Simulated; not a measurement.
# ClNO: the cost of one run

Program: an electronic-structure code, Gaussian basis. Level of theory: cc-pV(Q+d)Z, core rule «outside noble gas», up to 7 orbitals frozen. These are calculated values, not measurements.

Plan: UHF; CCSD(T) on RHF; CCSD(T) on UHF.

### 1 What is computed

The geometry is an MP2(full)/6-31G* stationary point (not a proven minimum).

3 atoms, charge 0, spin multiplicity 1.

Atoms are counted from 1 here; the program's logs count them from 0.

Bond lengths: N2–O3 1.156 Å.

### 2 UHF

in.yaml

```yaml
crystal:
  periodic: [false, false, false]
  atoms:
    - {symbol: Cl, position_ang: [-0.525778, -0.940044, 0.000000]}
    - {symbol: N, position_ang: [0.011946, 1.018284, 0.000000]}
    - {symbol: O, position_ang: [1.154610, 1.191582, 0.000000]}
basis:
  gaussian: {orbitals: "cc-pV(Q+d)Z.json"}
magnetization: {spin_polarized: true, initial_magnetization: 0}
hamiltonian: {xc: hf}
output: {orbitals: {seedname: orbitals}}
```

Launch:

```console
$ dft run in.yaml --threads 1 --pin off --events-out ev --progress --plain --max-ram 2880MiB --backend cpu
```

**Question.** How long does this run take on 1 thread of AMD EPYC 7R13, shared host, and how much memory does it need?

About 27 s, with a peak of 0.42 GiB.
